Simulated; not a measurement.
# C3H7N: relaxing the atoms, batch in weak fields and harmonic vibrations, part 2 of 2

The task, for C3H7N: 6 runs in a chain (relaxing the atoms, batch in weak fields and harmonic vibrations).

DFT B3LYP, Gaussian basis def2-svp, and further levels as typed in the inputs. Earlier steps stand in the parts before.

**5. The output, continued: b3-vib**

Output, continued, cut to the lines that bear on the results:

```text
[...]
1045 factors; integrals over basis functions are off by at most 2.9e-4 eV
mean field -4711.11938668 eV, -173.1304441490 hartree, gradient 1.0e-6 eV, S^2 0.000000; 0 other end points of the search recorded, 0 dependent functions left out
[...]
reference -4711.11960323 eV, -173.1304521072 hartree; 16, 16 occupied and 75, 75 virtual orbitals, 1045 factors
[...]
1045 factors; integrals over basis functions are off by at most 2.9e-4 eV
[...]
mean field -4711.11941972 eV, -173.1304453633 hartree, gradient 1.7e-6 eV, S^2 0.000000; 0 other end points of the search recorded, 0 dependent functions left out
[...]
reference -4711.11963629 eV, -173.1304533221 hartree; 16, 16 occupied and 75, 75 virtual orbitals, 1045 factors
[...]
1045 factors; integrals over basis functions are off by at most 2.9e-4 eV
[...]
Atom 4 at    -0.017973     2.268598     0.470481 Å, force     0.000177     0.000384     0.000513 eV/Å
Atom 5 at     1.835249     2.286608     0.143210 Å, force     0.000012     0.000164     0.000040 eV/Å
Atom 6 at    -0.111415    -0.926259     1.392643 Å, force     0.000034     0.000226    -0.000033 eV/Å
Atom 7 at    -1.128159     0.334263     0.647159 Å, force    -0.000388    -0.000372     0.000104 eV/Å
Atom 8 at    -0.683489    -0.694615    -1.626984 Å, force     0.000103    -0.000021     0.000049 eV/Å
Atom 9 at     0.360333    -1.920713    -0.867510 Å, force    -0.000056    -0.000051     0.000033 eV/Å
Atom 10 at    -1.391373    -1.891624    -0.509250 Å, force    -0.000123    -0.000078    -0.000027 eV/Å
Dipole moment:    -0.235450     0.122171     0.036592 e Å
Vibrations: 116.50 244.26 365.41 477.94 723.21 819.63 873.46 1049.99 1057.38 1106.87 1144.38 1225.99 1283.06 1363.87 1395.90 1459.30 1463.31 1475.08 1489.20 1761.01 2946.16 2971.76 3034.05 3044.27 3117.53 3123.64 3126.89 cm⁻¹, zero-point energy 2.619789 eV
```

Wall time 28 s (4 threads of Intel Xeon 6975P-C (Granite Rapids), shared host); peak memory 0.2 GiB.

Harmonic frequencies from the force constants, with rigid motions projected out (i: imaginary):

```
mode  cm⁻¹  IR (km/mol)
   1   117          6.7
   2   244          0.3
   3   365          6.1
   4   478          5.2
   5   723          1.6
   6   820          1.3
   7   874          4.1
   8  1050          7.3
   9  1058         14.9
  10  1107          3.0
  11  1145          2.0
  12  1226         23.4
  13  1283          1.9
  14  1364         14.2
  15  1396          9.7
  16  1459          7.4
  17  1463          2.5
  18  1475          4.6
  19  1489          9.3
  20  1762         26.0
  21  2946         54.1
  22  2972         66.3
  23  3034         20.0
  24  3045         18.8
  25  3118         26.2
  26  3124         32.3
  27  3127         19.4
```

**6. Relaxing the atoms: B3LYP, Gaussian basis def2-tzvp**

It takes the final geometry of step 2.

The input, input.yaml:

```yaml
relax:
  f_tol: 0.001
  max_steps: 200
crystal:
  periodic: [false, false, false]
  atoms:
    - { symbol: C, position_ang: [0.91889519, 1.69680742, 0.29805467] }
    - { symbol: "N", position_ang: [0.97271893, 0.43388231, 0.27558861] }
    - { symbol: C, position_ang: [-0.24788848, -0.32332358, 0.47676674] }
    - { symbol: C, position_ang: [-0.50688797, -1.26364614, -0.70016862] }
    - { symbol: H, position_ang: [-0.01797269, 2.26859832, 0.47048118] }
    - { symbol: H, position_ang: [1.83524878, 2.28660846, 0.14320986] }
    - { symbol: H, position_ang: [-0.11141525, -0.92625857, 1.39264297] }
    - { symbol: H, position_ang: [-1.128159, 0.3342634, 0.64715888] }
    - { symbol: H, position_ang: [-0.6834889, -0.69461491, -1.62698358] }
    - { symbol: H, position_ang: [0.36033282, -1.920713, -0.86751045] }
    - { symbol: H, position_ang: [-1.39137343, -1.8916237, -0.50925026] }
basis:
  gaussian: { orbitals: def2-tzvp }
hamiltonian:
  xc: { name: B3LYP }
```

Started as:

```console
$ dft run input.yaml --threads 4 --pin off --max-ram 6144MiB --backend cpu --events-out ev --progress --plain --runs-dir out
```

What it wrote, cut to the lines that bear on the results:

```text
Warning: RAYON_NUM_THREADS=4 ignored (pool sized by the plan → 4); use --threads N
[...]
[... 1 set-up line as earlier in the session ...]
[...]
1003 factors; their error is unknown
[...]
mean field -4716.49682448 eV, -173.3280613434 hartree, gradient 2.5e-5 eV, S^2 0.000000; 0 other end points of the search recorded, 0 dependent functions left out
[...]
reference -4716.49709512 eV, -173.3280712890 hartree; 16, 16 occupied and 150, 150 virtual orbitals, 1003 factors
relax step   1: F+E_penalty+E_count = -4716.49682448 eV  Δ(F+E_penalty+E_count) = +0.000e0 eV  max|allowed force component| = 4.121e-1 eV/Å  Δτ_max = 0.0000 Å  (28 SCF iters, accepted)
[...]
relax step   3: F+E_penalty+E_count = -4716.51192679 eV  Δ(F+E_penalty+E_count) = -1.291e-3 eV  max|allowed force component| = 4.208e-2 eV/Å  Δτ_max = 0.0094 Å  (32 SCF iters, accepted)
[...]
Atom 1 at     0.975229     0.434168     0.277510 Å, force    -0.000149    -0.000180     0.000928 eV/Å
Atom 2 at    -0.247352    -0.325002     0.479919 Å, force    -0.000256    -0.000124    -0.000161 eV/Å
Atom 3 at    -0.505090    -1.257989    -0.699362 Å, force    -0.000563    -0.000113    -0.000242 eV/Å
Atom 4 at    -0.020325     2.248177     0.461959 Å, force     0.000236    -0.000259     0.000044 eV/Å
Atom 5 at     1.817742     2.276687     0.141815 Å, force    -0.000398     0.000092     0.000147 eV/Å
Atom 6 at    -0.108173    -0.922827     1.385708 Å, force     0.000376     0.000089    -0.000138 eV/Å
Atom 7 at    -1.114258     0.332775     0.645990 Å, force    -0.000007     0.000147    -0.000115 eV/Å
Atom 8 at    -0.672802    -0.689030    -1.615704 Å, force    -0.000146    -0.000022     0.000068 eV/Å
Atom 9 at     0.349796    -1.915609    -0.860886 Å, force     0.000170     0.000073     0.000061 eV/Å
Atom 10 at    -1.387245    -1.873170    -0.512507 Å, force     0.000151    -0.000115    -0.000033 eV/Å
Dipole moment:    -0.252373     0.145413     0.038058 e Å
```

Wall time 11 s (4 threads of Intel Xeon 6975P-C (Granite Rapids), shared host); peak memory 0.35 GiB.

Relaxation path:

| step | energy from step 1 (eV) | largest force component (eV/Å) |
| --- | --- | --- |
| 1 | 0.0000 | 0.4121 |
| 2 | -0.0138 | 0.1320 |
| 3 | -0.0151 | 0.0421 |
| 4 | -0.0151 | 0.0391 |
| 5 | -0.0152 | 0.0069 |
| 6 | -0.0153 | 0.0023 |
| 7 | -0.0153 | 0.0016 |
| 8 | -0.0153 | 0.0013 |
| 9 | -0.0153 | 0.0014 |
| 10 | -0.0153 | 0.0026 |
| 11 | -0.0153 | 0.0009 |

Step 1 is the start. Step 4 was tried and not accepted.

Before: Bond lengths: C1–N2 1.264 Å, N2–C3 1.450 Å, C3–C4 1.529 Å, C1–H5 1.111 Å, C1–H6 1.101 Å, C3–H7 1.105 Å, C3–H8 1.112 Å, C4–H9 1.102 Å, C4–H10 1.101 Å, C4–H11 1.101 Å. Angles (14 of 16 angles, heavy atoms first): C1–N2–C3 118.9°, N2–C3–C4 110.9°, N2–C1–H5 123.6°, N2–C1–H6 119.8°, N2–C3–H7 107.2°, N2–C3–H8 112.3°, C4–C3–H7 108.9°, C4–C3–H8 110.3°, C3–C4–H9 110.9°, C3–C4–H10 110.5°, C3–C4–H11 110.7°, H5–C1–H6 116.6°, H7–C3–H8 107.1°, H9–C4–H10 107.9°.

After: Bond lengths: C1–N2 1.259 Å, N2–C3 1.453 Å, C3–C4 1.526 Å, C1–H5 1.099 Å, C1–H6 1.089 Å, C3–H7 1.094 Å, C3–H8 1.101 Å, C4–H9 1.092 Å, C4–H10 1.091 Å, C4–H11 1.092 Å. Angles (14 of 16 angles, heavy atoms first): C1–N2–C3 118.5°, N2–C3–C4 110.7°, N2–C1–H5 123.4°, N2–C1–H6 119.5°, N2–C3–H7 107.1°, N2–C3–H8 111.8°, C4–C3–H7 109.1°, C4–C3–H8 110.4°, C3–C4–H9 110.9°, C3–C4–H10 110.5°, C3–C4–H11 110.4°, H5–C1–H6 117.1°, H7–C3–H8 107.6°, H9–C4–H10 108.1°.

**7. Batch in weak fields**

It takes final geometries of earlier steps.

The input, input.yaml:

```yaml
hamiltonian:
  xc: { name: B3LYP }
batch:
  members: [f0p.yaml, f0m.yaml, f1p.yaml, f1m.yaml, f2p.yaml, f2m.yaml]
output:
  forces: true
scf:
  lower_state_search: "off"
# f0m.yaml, one of 6 members:
crystal:
  periodic: [false, false, false]
  atoms:
    - { symbol: C, position_ang: [0.91248828, 1.69180055, 0.29554872] }
    - { symbol: "N", position_ang: [0.97522886, 0.43416844, 0.27751009] }
    - { symbol: C, position_ang: [-0.24735226, -0.32500202, 0.47991867] }
    - { symbol: C, position_ang: [-0.50509045, -1.25798946, -0.69936203] }
    - { symbol: H, position_ang: [-0.0203249, 2.24817654, 0.46195856] }
    - { symbol: H, position_ang: [1.81774222, 2.27668734, 0.14181523] }
    - { symbol: H, position_ang: [-0.10817327, -0.92282683, 1.38570823] }
    - { symbol: H, position_ang: [-1.11425845, 0.33277522, 0.64599011] }
    - { symbol: H, position_ang: [-0.67280179, -0.68903049, -1.6157044] }
    - { symbol: H, position_ang: [0.3497965, -1.91560881, -0.8608858] }
    - { symbol: H, position_ang: [-1.38724475, -1.87317046, -0.51250739] }
basis:
  gaussian:
    orbitals: def2-tzvp
    point_charges:
      - { charge: 2.500062, position_ang: [60.000001, -2.0e-06, -1.0e-06] }
      - { charge: -2.500062, position_ang: [-59.999999, -2.0e-06, -1.0e-06] }
```

What it wrote, cut to the lines that bear on the results:

```text
Warning: RAYON_NUM_THREADS=4 ignored (pool sized by the plan → 4); use --threads N
[...]
[... 1 set-up line as earlier in the session ...]
[...]
Member 0: Total energy: -4716.50739493 eV, -173.3284498003 hartree
Member 0: Atom 0 at     0.912488     1.691801     0.295549 Å, force     0.009909    -0.001094    -0.002327 eV/Å
Member 0: Atom 1 at     0.975229     0.434168     0.277510 Å, force    -0.010466    -0.000253     0.000803 eV/Å
Member 0: Atom 2 at    -0.247352    -0.325002     0.479919 Å, force     0.007942    -0.000187     0.000046 eV/Å
Member 0: Atom 3 at    -0.505090    -1.257989    -0.699362 Å, force     0.001065    -0.000118    -0.000448 eV/Å
Member 0: Atom 4 at    -0.020325     2.248177     0.461959 Å, force    -0.002835     0.000251     0.001076 eV/Å
Member 0: Atom 5 at     1.817742     2.276687     0.141815 Å, force    -0.001894    -0.001240     0.000742 eV/Å
[...]
Member 5: Atom 3 at    -0.505090    -1.257989    -0.699362 Å, force    -0.000626     0.000824    -0.001466 eV/Å
Member 5: Atom 4 at    -0.020325     2.248177     0.461959 Å, force    -0.000871    -0.000053    -0.002301 eV/Å
Member 5: Atom 5 at     1.817742     2.276687     0.141815 Å, force    -0.000972     0.000065    -0.001958 eV/Å
Member 5: Atom 6 at    -0.108173    -0.922827     1.385708 Å, force     0.001408    -0.001402     0.001662 eV/Å
Member 5: Atom 7 at    -1.114258     0.332775     0.645990 Å, force    -0.000827     0.001613    -0.000403 eV/Å
Member 5: Atom 8 at    -0.672802    -0.689030    -1.615704 Å, force     0.000312    -0.002036     0.002082 eV/Å
Member 5: Atom 9 at     0.349797    -1.915609    -0.860886 Å, force    -0.000518     0.000834    -0.000631 eV/Å
Member 5: Atom 10 at    -1.387245    -1.873170    -0.512507 Å, force    -0.000161     0.000048    -0.000797 eV/Å
Member 5: Dipole moment:    -0.252259     0.144944     0.030423 e Å
Member 5: Checks for a lower state left out: stability, starts, cluster_reference, orbital_swaps, neighbouring_geometries, increment
```

Wall time 4.7 s (4 threads of Intel Xeon 6975P-C (Granite Rapids), shared host); peak memory 1 GiB.

**8. Harmonic vibrations**

It takes the final geometry of step 7.

input.yaml, as its differences from that of step 7:

```diff
@@ -1,10 +1 @@
-hamiltonian:
-  xc: { name: B3LYP }
-batch:
-  members: [f0p.yaml, f0m.yaml, f1p.yaml, f1m.yaml, f2p.yaml, f2m.yaml]
-output:
-  forces: true
-scf:
-  lower_state_search: "off"
-# f0m.yaml, one of 6 members:
 crystal:
@@ -24,6 +15,5 @@
 basis:
-  gaussian:
-    orbitals: def2-tzvp
-    point_charges:
-      - { charge: 2.500062, position_ang: [60.000001, -2.0e-06, -1.0e-06] }
-      - { charge: -2.500062, position_ang: [-59.999999, -2.0e-06, -1.0e-06] }
+  gaussian: { orbitals: def2-tzvp }
+hamiltonian:
+  xc: { name: B3LYP }
+phonons: {}
```

Started as:

```console
$ dft run input.yaml --threads 4 --pin off --max-ram 6144MiB --backend cpu --events-out ev --progress --plain --runs-dir out
```

What it wrote, cut to the lines that bear on the results:

```text
Warning: RAYON_NUM_THREADS=4 ignored (pool sized by the plan → 4); use --threads N
[...]
[... 1 set-up line as earlier in the session ...]
[...]
1003 factors; their error is unknown
[...]
mean field -4716.51209105 eV, -173.3286223793 hartree, gradient 2.8e-5 eV, S^2 0.000000; 0 other end points of the search recorded, 0 dependent functions left out
[...]
reference -4716.51235996 eV, -173.3286322615 hartree; 16, 16 occupied and 150, 150 virtual orbitals, 1003 factors
[...]
1003 factors; their error is unknown
mean field -4716.51190676 eV, -173.3286156068 hartree, gradient 1.3e-6 eV, S^2 0.000000; 0 other end points of the search recorded, 0 dependent functions left out
[...]
reference -4716.51217559 eV, -173.3286254862 hartree; 16, 16 occupied and 150, 150 virtual orbitals, 1003 factors
[...]
1003 factors; their error is unknown
[...]
reference -4716.51235066 eV, -173.3286319198 hartree; 16, 16 occupied and 150, 150 virtual orbitals, 1003 factors
[...]
1003 factors; their error is unknown
mean field -4716.51201259 eV, -173.3286194962 hartree, gradient 1.3e-6 eV, S^2 0.000000; 0 other end points of the search recorded, 0 dependent functions left out
[...]
reference -4716.51228159 eV, -173.3286293816 hartree; 16, 16 occupied and 150, 150 virtual orbitals, 1003 factors
[...]
1003 factors; their error is unknown
mean field -4716.51201411 eV, -173.3286195520 hartree, gradient 1.3e-6 eV, S^2 0.000000; 0 other end points of the search recorded, 0 dependent functions left out
[...]
reference -4716.51228293 eV, -173.3286294309 hartree; 16, 16 occupied and 150, 150 virtual orbitals, 1003 factors
[...]
1003 factors; their error is unknown
mean field -4716.51204852 eV, -173.3286208162 hartree, gradient 1.3e-6 eV, S^2 0.000000; 0 other end points of the search recorded, 0 dependent functions left out
[...]
reference -4716.51231748 eV, -173.3286307004 hartree; 16, 16 occupied and 150, 150 virtual orbitals, 1003 factors
```

**9. The output, continued: b3t-vib**

Output, continued, cut to the lines that bear on the results:

```text
[...]
1003 factors; their error is unknown
mean field -4716.51204798 eV, -173.3286207967 hartree, gradient 1.3e-6 eV, S^2 0.000000; 0 other end points of the search recorded, 0 dependent functions left out
[...]
reference -4716.51231684 eV, -173.3286306770 hartree; 16, 16 occupied and 150, 150 virtual orbitals, 1003 factors
[...]
1003 factors; their error is unknown
[...]
mean field -4716.51208160 eV, -173.3286220320 hartree, gradient 1.3e-6 eV, S^2 0.000000; 0 other end points of the search recorded, 0 dependent functions left out
[...]
reference -4716.51235049 eV, -173.3286319137 hartree; 16, 16 occupied and 150, 150 virtual orbitals, 1003 factors
[...]
1003 factors; their error is unknown
mean field -4716.51208085 eV, -173.3286220044 hartree, gradient 1.3e-6 eV, S^2 0.000000; 0 other end points of the search recorded, 0 dependent functions left out
[...]
Atom 4 at    -0.020325     2.248177     0.461959 Å, force     0.000225    -0.000213     0.000034 eV/Å
Atom 5 at     1.817742     2.276687     0.141815 Å, force    -0.000405     0.000096     0.000140 eV/Å
Atom 6 at    -0.108173    -0.922827     1.385708 Å, force     0.000385     0.000077    -0.000143 eV/Å
Atom 7 at    -1.114258     0.332775     0.645990 Å, force     0.000057     0.000168    -0.000178 eV/Å
Atom 8 at    -0.672802    -0.689030    -1.615704 Å, force    -0.000176    -0.000015     0.000075 eV/Å
Atom 9 at     0.349797    -1.915609    -0.860886 Å, force     0.000176     0.000091     0.000069 eV/Å
Atom 10 at    -1.387245    -1.873170    -0.512507 Å, force     0.000151    -0.000115    -0.000029 eV/Å
Dipole moment:    -0.252374     0.145413     0.038058 e Å
Vibrations: 114.75 235.75 368.09 484.53 724.57 822.93 863.75 1034.92 1066.46 1112.16 1152.59 1236.77 1296.41 1375.83 1409.07 1485.88 1489.59 1493.97 1510.61 1734.39 2949.89 2978.36 3035.51 3039.04 3099.59 3108.77 3123.54 cm⁻¹, zero-point energy 2.625226 eV
```

Run time: 47 s. Hardware: 4 threads of Intel Xeon 6975P-C (Granite Rapids), shared host; peak memory 0.36 GiB.

Harmonic frequencies from the force constants, with rigid motions projected out (i: imaginary):

```
mode  cm⁻¹  IR (km/mol)
   1   115          7.6
   2   236          0.4
   3   368          6.4
   4   485          5.0
   5   725          2.2
   6   823          1.1
   7   864          4.3
   8  1035          7.6
   9  1067         18.9
  10  1112          2.6
  11  1153          2.2
  12  1237         20.0
  13  1297          1.8
  14  1376         13.8
  15  1409          5.2
  16  1486          2.2
  17  1490          6.8
  18  1494          9.9
  19  1511          8.2
  20  1735         20.1
  21  2950         53.6
  22  2979         73.1
  23  3036         17.4
  24  3039         21.0
  25  3100         33.0
  26  3109         25.5
  27  3124         31.4
```

**10. Summary of results**

What follows sums up all 2 parts.

```
step                            level  energy above the lowest (eV)  charge  2S+1 typed  ⟨S²⟩  dipole (D)  time
   2   B3LYP, Gaussian basis def2-svp                         0.000       0           1  0.00        1.29  21 s
   4   B3LYP, Gaussian basis def2-svp                         0.000       0           1  0.00        1.29  28 s
   6  B3LYP, Gaussian basis def2-tzvp                         0.000       0           1  0.00        1.41  11 s
   8  B3LYP, Gaussian basis def2-tzvp                         0.000       0           1  0.00        1.41  47 s
```

Energies compare only among runs of one formula, size, charge, level and basis; each such set counts from its lowest member.

| quantity | value |
| --- | --- |
| mean polarisability (step 3) | 6.17 Å³ |
| harmonic frequencies (step 4) | 117 to 3127 cm⁻¹ |
| zero-point energy (step 4) | 2.620 eV |
| mean polarisability (step 7) | 6.89 Å³ |
| harmonic frequencies (step 8) | 115 to 3124 cm⁻¹ |
| zero-point energy (step 8) | 2.626 eV |

In words: In step 4 all modes are real: a minimum. In step 8 all modes are real: a minimum.
